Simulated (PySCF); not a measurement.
Molecule: `CN[SiH3]`, CH7NSi.

Geometry:
```csv
atom,x (Å),y (Å),z (Å)
C1,-1.362,0.252,0.241
N2,-0.265,-0.436,-0.394
Si3,1.404,-0.126,-0.061
H4,-2.261,-0.385,0.290
H5,-1.653,1.200,-0.253
H6,-1.096,0.501,1.282
H7,-0.493,-0.830,-1.300
H8,2.199,-1.180,-0.761
H9,1.926,1.211,-0.509
H10,1.618,-0.197,1.418
```

Spin–spin couplings on one PBE0-D3(BJ)/def2-SVP geometry, PySCF, gas phase, non-relativistic, equivalent pairs averaged (spin–dipole term only in couplings to heteroatoms); isotopes $^{29}$Si, $^{1}$H, $^{13}$C, $^{15}$N; basis pcJ-1.

Problem. How do the couplings (Hz) change with the functional? Times are CPU seconds on shared hosts with different chips, so compare them loosely.

Solution. 
```
functional  functions  $^{1}J$(Si3,H8)  $^{1}J$(C1,H4)  $^{1}J$(N2,H7)  $^{1}J$(N2,Si3)  $^{1}J$(C1,N2)  $^{2}J$(H4,H5)  $^{2}J$(C1,H7)  core-s
        HF        155           -251.7           169.7           -97.9             37.0           -23.5           -27.4            -7.4     6.8
       LDA        155           -177.6           105.1           -68.4              9.4            -4.1            -8.2             0.9     7.6
       PBE        155           -196.9           126.9           -75.9             12.5            -6.9           -11.5             0.1      10
       KT2        155           -224.2           133.8           -81.7             11.6            -3.1           -15.9            -0.3      10
     B3LYP        155           -220.0           139.4           -82.5             17.5           -10.2           -13.1            -0.4      16
      PBE0        155           -204.2           131.5           -78.7             17.3            -9.7           -13.6            -1.0     9.2
     B97-2        155           -215.6           126.1           -75.7             22.4           -10.0           -11.6            -0.5     9.4
 BHandHLYP        155           -231.6           150.3           -88.0             22.9           -14.4           -16.2            -2.1      10
 CAM-B3LYP        155           -215.8           136.8           -81.8             18.5           -10.9           -13.4            -0.7      13
```

Hardware for the timed runs behind this: one thread of Arm Neoverse N1 or Arm Neoverse V1. The machines were shared with other jobs.
